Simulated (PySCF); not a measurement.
**Electronic absorption of 1,3-dithiolane**

Species: 1,3-dithiolane, C3H6S2.
Bonds: C1–C2, C2–S3, S3–C4, C4–S5, C1–S5. Hydrogens: H6, H7 on C1; H8, H9 on C2; H10, H11 on C4.

Theory: TDDFT PBE0/def2-SVPD, vertical, gas phase, core orbitals frozen in the response (PySCF). Geometry: GFN2-xTB, one conformer, isolated molecule.

Task: Predict the UV-vis stick spectrum at this level.

Result: 

```csv
state,λ (nm),E (eV),f,"main configurations (H = HOMO, L = LUMO)"
S1,255.5,4.85,0.0005,H→L (92%)
S2,245.9,5.04,0.0048,H-1→L (93%)
S3,209.9,5.91,0.011,H→L+1 (94%)
S4,204.6,6.06,0.014,H-1→L+1 (93%)
S5,200.9,6.17,0.013,"H→L+2 (64%), H→L+3 (25%)"
S6,195.0,6.36,0.0055,"H→L+4 (60%), H→L+2 (17%), H→L+3 (13%)"
S7,193.7,6.40,0.027,"H-1→L+2 (81%), H→L+4 (9%)"
S8,191.5,6.47,0.0080,"H→L+3 (54%), H→L+4 (23%), H→L+2 (13%)"
```

Triplets (Tamm–Dancoff): T1 4.43 eV, H→L (84%); T2 4.54 eV, H-1→L (88%); T3 5.47 eV, H→L+1 (57%), H→L+4 (22%).

The lowest singlet comes at 255 nm (468 kJ/mol) in the ultraviolet; it is very weak; its leading configuration is HOMO→LUMO (92%). The most intense listed level is S7 at 6.40 eV (194 nm, f = 0.027), 1.55 eV above S1. Löwdin shares by element: HOMO sulfur 67% or more, carbon 20% or more; LUMO sulfur 68%, carbon 17% or more (atoms not listed hold the other 15%). The listed states span 1.62 eV, and the widest gap between neighbours is 0.86 eV (S2 to S3). Of the 8 states listed, 4 reach f = 0.01 and none stays under 0.0005. Weighted by f, the mean energy of these states is 6.16 eV. Only the lowest 8 singlets were computed, as vertical energies without vibronic structure.

Time: 13 s. Hardware: one thread, Arm Neoverse V2, shared host.
